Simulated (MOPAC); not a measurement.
# C3H3N3 (1,3,5-triazine): PM7-HH

Aim: the adiabatic ionisation energy of C3H3N3 (1,3,5-triazine) at PM7-HH, from 2 runs. 

Program for the calculation: MOPAC 23.2.5.

7 further runs of the same task are left out: 7 set aside as unsound or not needed.

**1. The system as given**

C3H3N3: 9 atoms, total charge 0, spin state singlet. As SMILES, `c1ncncn1`. All atoms were displaced at random from a relaxed shape. The run starts from this shape.

Bond lengths: C1–N2 1.323 Å, N2–C3 1.315 Å, C3–N4 1.320 Å, N4–C5 1.323 Å, C1–N6 1.306 Å, C5–N6 1.310 Å, C1–H7 1.082 Å, C3–H8 1.083 Å, C5–H9 1.083 Å. Some angles: C1–N2–C3 116.1°, N2–C1–N6 123.4°, N2–C3–N4 124.2°, C3–N4–C5 115.3°, N4–C5–N6 124.0°, C1–N6–C5 116.9°, N2–C1–H7 117.4°, N6–C1–H7 119.2°, N2–C3–H8 117.6°, N4–C3–H8 118.1°.

**2. A geometry optimisation at PM7-HH**

The input, c3h3n3.mop:

```
PM7-HH GNORM=0.02 PRECISE DISP GRADIENTS CYCLES=300 THREADS=1 AUX(PRECISION=6)
PM7-HH optimise
c1ncncn1
C      0.995356 +1     0.347632 +1    -0.742328 +1
N      0.565620 +1    -0.901382 +1    -0.815431 +1
C     -0.431411 +1    -1.217948 +1    -0.018349 +1
N     -1.035090 +1    -0.365750 +1     0.788320 +1
C     -0.546483 +1     0.864138 +1     0.781524 +1
N      0.455723 +1     1.250142 +1     0.031848 +1
H      1.820748 +1     0.628337 +1    -1.383461 +1
H     -0.807313 +1    -2.232471 +1    -0.063130 +1
H     -1.000720 +1     1.596855 +1     1.436803 +1
```

Started as:

```bash
$ mopac c3h3n3.mop
```

c3h3n3.out:

```text
MOPAC v23.2.5
PM7-HH CALCULATION RESULTS
[...]
 *  GNORM      - EXIT WHEN GRADIENT NORM DROPS BELOW 0.020
[...]
           Empirical Formula: C3 H3 N3  =     9 atoms
      MOLECULAR POINT GROUP   :   D3h
[...]
 CYCLE:     1 TIME:   0.004 TIME LEFT:  2.00D  GRAD.:   176.616 HEAT:  59.24291
[...]
 CYCLE:    22 TIME:   0.000 TIME LEFT:  2.00D  GRAD.:     0.013 HEAT:  49.45286
[...]
     SCF FIELD WAS ACHIEVED
[...]
                              SUM =         49.45286 KCAL/MOL = FINAL HEAT OF FORMATION
          TOTAL ENERGY            =       -966.87214 EV
          ELECTRONIC ENERGY       =      -3414.39618 EV
          CORE-CORE REPULSION     =       2447.52405 EV
          COSMO AREA              =        107.93 SQUARE ANGSTROMS
          COSMO VOLUME            =         94.87 CUBIC ANGSTROMS
          GRADIENT NORM           =          0.01287          =       0.00429 PER ATOM
          IONIZATION POTENTIAL    =         11.130433 EV
          HOMO LUMO ENERGIES (EV) =        -11.130 -1.130
          NO. OF FILLED LEVELS    =         15
          MOLECULAR WEIGHT        =         81.0768         POINT GROUP:  D3h
[...]
                             CARTESIAN COORDINATES
   1    C        1.022345072     0.353317327    -0.773709847
   2    N        0.586556269    -0.927747069    -0.830599942
   3    C       -0.453408567    -1.255639491    -0.027340286
   4    N       -1.053835061    -0.372457012     0.805573229
   5    C       -0.566280095     0.891080210     0.810805690
   6    N        0.469934925     1.288972106     0.034782505
   7    H        1.868190545     0.648943154    -1.417031174
   8    H       -0.829651406    -2.292229018    -0.052711506
   9    H       -1.035862586     1.632022953     1.479533887
           Empirical Formula: C3 H3 N3  =     9 atoms
      MOLECULAR POINT GROUP   :   D3h
[...]
              NET ATOMIC CHARGES AND DIPOLE CONTRIBUTIONS
  ATOM NO.   TYPE          CHARGE      No. of ELECS.   s-Pop       p-Pop
    1          C           0.265824        3.7342     1.12204     2.61213
    2          N          -0.475035        5.4750     1.75881     3.71622
    3          C           0.265825        3.7342     1.12204     2.61213
    4          N          -0.475034        5.4750     1.75881     3.71622
    5          C           0.265823        3.7342     1.12204     2.61214
    6          N          -0.475029        5.4750     1.75881     3.71622
    7          H           0.209209        0.7908     0.79079
    8          H           0.209210        0.7908     0.79079
    9          H           0.209207        0.7908     0.79079
 DIPOLE           X         Y         Z       TOTAL
 POINT-CHG.     0.000    -0.000     0.000     0.000
 HYBRID        -0.000     0.000    -0.000     0.000
 SUM            0.000    -0.000     0.000     0.000
[...]
 * JOB ENDED NORMALLY *
[...]
```

It took 0.14 s on 1 thread of Intel Xeon Platinum 8259CL at 2.50GHz (Skylake/Cascade Lake), shared host.

Step by step:

```csv
step,energy from the first frame kept (eV),largest force (eV/Å)
0,0.0000,3.6142
1,-0.3148,1.4106
2,-0.3604,1.7420
3,-0.4037,1.0238
4,-0.4208,0.3484
5,-0.4214,0.3568
6,-0.4226,0.2421
7,-0.4229,0.2506
8,-0.4237,0.1130
9,-0.4240,0.0359
10,-0.4242,0.0503
11,-0.4241,0.1204
12,-0.4244,0.0484
13,-0.4244,0.0310
14,-0.4245,0.0247
15,-0.4245,0.0179
16,-0.4245,0.0073
17,-0.4245,0.0042
18,-0.4245,0.0013
19,-0.4245,0.0007
20,-0.4245,0.0004
21,-0.4245,0.0003
```

After the run. Bond lengths: C1–N2 1.354 Å, N2–C3 1.354 Å, C3–N4 1.354 Å, N4–C5 1.354 Å, C1–N6 1.354 Å, C5–N6 1.354 Å, C1–H7 1.103 Å, C3–H8 1.103 Å, C5–H9 1.103 Å. Some angles: C1–N2–C3 116.8°, N2–C1–N6 123.2°, N2–C3–N4 123.2°, C3–N4–C5 116.8°, N4–C5–N6 123.2°, C1–N6–C5 116.8°, N2–C1–H7 118.4°, N6–C1–H7 118.4°, N2–C3–H8 118.4°, N4–C3–H8 118.4°.

**3. The doublet cation: a structure relaxation at PM7-HH**

The input, calc.mop:

```
gnorm=0.05 charge=1 uhf cycles=300 disp pm7-hh threads=1 aux(precision=6)
C3H3N3

C      1.022345 1     0.353317 1    -0.773710 1
N      0.586556 1    -0.927747 1    -0.830600 1
C     -0.453409 1    -1.255639 1    -0.027340 1
N     -1.053835 1    -0.372457 1     0.805573 1
C     -0.566280 1     0.891080 1     0.810806 1
N      0.469935 1     1.288972 1     0.034783 1
H      1.868191 1     0.648943 1    -1.417031 1
H     -0.829651 1    -2.292229 1    -0.052712 1
H     -1.035863 1     1.632023 1     1.479534 1
```

Started as:

```bash
$ mopac calc.mop
```

calc.out, cut to the lines that bear on the results:

```text
MOPAC v23.2.5
PM7-HH CALCULATION RESULTS
[...]
 *  GNORM      - EXIT WHEN GRADIENT NORM DROPS BELOW 0.050
[...]
           Empirical Formula: C3 H3 N3  =     9 atoms
      MOLECULAR POINT GROUP   :   D3h
[...]
 CYCLE:     1 TIME:   0.016 TIME LEFT:  2.00D  GRAD.:   125.808 HEAT:  297.3555
[...]
 CYCLE:    22 TIME:   0.004 TIME LEFT:  2.00D  GRAD.:     0.048 HEAT:  287.2424
[...]
     SCF FIELD WAS ACHIEVED
[...]
                              SUM =        287.24242 KCAL/MOL = FINAL HEAT OF FORMATION
          TOTAL ENERGY            =       -956.56031 EV
          ELECTRONIC ENERGY       =      -3407.55180 EV
          CORE-CORE REPULSION     =       2450.99150 EV
          COSMO AREA              =        108.17 SQUARE ANGSTROMS
          COSMO VOLUME            =         94.97 CUBIC ANGSTROMS
          GRADIENT NORM           =          0.04793          =       0.01598 PER ATOM
          IONIZATION POTENTIAL    =         16.262415 EV
          ALPHA SOMO LUMO (EV)    =        -16.970 -7.221
          BETA  SOMO LUMO (EV)    =        -16.262 -9.387
          NO. OF ALPHA ELECTRONS  =         15
          NO. OF BETA  ELECTRONS  =         14
          MOLECULAR WEIGHT        =         81.0768         POINT GROUP:  C2v
[...]
                             CARTESIAN COORDINATES
[...]
              NET ATOMIC CHARGES AND DIPOLE CONTRIBUTIONS
  ATOM NO.   TYPE          CHARGE      No. of ELECS.   s-Pop       p-Pop
    1          C           0.337598        3.6624     1.15346     2.50894
    2          N          -0.171488        5.1715     1.63980     3.53169
    3          C           0.338218        3.6618     1.15366     2.50812
    4          N          -0.340282        5.3403     1.74190     3.59838
    5          C           0.312377        3.6876     1.14289     2.54473
    6          N          -0.340527        5.3405     1.74226     3.59827
    7          H           0.289280        0.7107     0.71072
    8          H           0.289245        0.7108     0.71075
    9          H           0.285580        0.7144     0.71442
 DIPOLE           X         Y         Z       TOTAL
 POINT-CHG.     0.660    -1.056    -0.949     1.566
 HYBRID         0.327    -0.518    -0.465     0.769
 SUM            0.987    -1.574    -1.414     2.335
[...]
                    (S**2)  =    0.795313
[...]
 * JOB ENDED NORMALLY *
[...]
```

It took 0.18 s on 1 thread of Intel Xeon Platinum 8259CL at 2.50GHz (Skylake/Cascade Lake), shared host.

Steps, from the record of the run:

| step | energy from the first frame kept (eV) | largest force (eV/Å) |
| --- | --- | --- |
| 0 | 0.0000 | 4.2256 |
| 1 | -0.1399 | 3.1311 |
| 2 | -0.3423 | 2.1972 |
| 3 | -0.4063 | 1.1849 |
| 4 | -0.4253 | 0.7048 |
| 5 | -0.4305 | 0.5130 |
| 6 | -0.4355 | 0.2742 |
| 7 | -0.4366 | 0.1664 |
| 8 | -0.4367 | 0.1621 |
| 9 | -0.4374 | 0.0860 |
| 10 | -0.4373 | 0.1550 |
| 11 | -0.4379 | 0.0677 |
| 12 | -0.4381 | 0.0584 |
| 13 | -0.4384 | 0.0669 |
| 14 | -0.4384 | 0.0708 |
| 15 | -0.4385 | 0.0226 |
| 16 | -0.4385 | 0.0090 |
| 17 | -0.4385 | 0.0047 |
| 18 | -0.4385 | 0.0030 |
| 19 | -0.4385 | 0.0039 |
| 20 | -0.4385 | 0.0016 |
| 21 | -0.4385 | 0.0013 |

After the run. Bond lengths: C1–N2 1.340 Å, N2–C3 1.340 Å, C3–N4 1.351 Å, N4–C5 1.356 Å, C1–N6 1.351 Å, C5–N6 1.356 Å, C1–H7 1.119 Å, C3–H8 1.119 Å, C5–H9 1.125 Å. Some angles: C1–N2–C3 130.1°, N2–C1–N6 113.9°, N2–C3–N4 113.8°, C3–N4–C5 119.9°, N4–C5–N6 122.4°, C1–N6–C5 119.9°, N2–C1–H7 124.1°, N6–C1–H7 122.0°, N2–C3–H8 124.2°, N4–C3–H8 122.0°. A long bond or contact: N2–C5 2.570 Å.

**4. Summary of results**

Level: PM7-HH.

| quantity | value |
| --- | --- |
| run 1, PM7-HH: total energy at the end | -35.53190 Eh |
| run 1, PM7-HH: dipole moment | 0.00 D |
| run 1, PM7-HH: HOMO energy | -11.13 eV |
| run 1, PM7-HH: LUMO energy | -1.13 eV |
| run 1, PM7-HH: HOMO–LUMO gap | 10.00 eV |
| run 1, PM7-HH: dispersion energy | -1.52 kJ/mol |
| run 1, PM7-HH: heat of formation | 49.5 kcal/mol |
| doublet cation: total energy at the end | -35.15294 Eh |
| doublet cation: HOMO energy (over α and β) | -16.26 eV |
| doublet cation: LUMO energy (over α and β) | -9.39 eV |
| doublet cation: dispersion energy | -1.55 kJ/mol |
| doublet cation: heat of formation | 287.2 kcal/mol |
| doublet cation: ⟨S²⟩ | 0.795 |
| adiabatic ionisation energy (to the doublet cation, no zero-point term) | 10.312 eV |

The adiabatic ionisation energy (to the doublet cation, no zero-point term) is 10.31 eV (238 kcal/mol). The optimisation (run 1, PM7-HH) took 21 steps and changed the energy by -0.425 eV. The optimisation (doublet cation) took 21 steps and changed the energy by -0.439 eV.
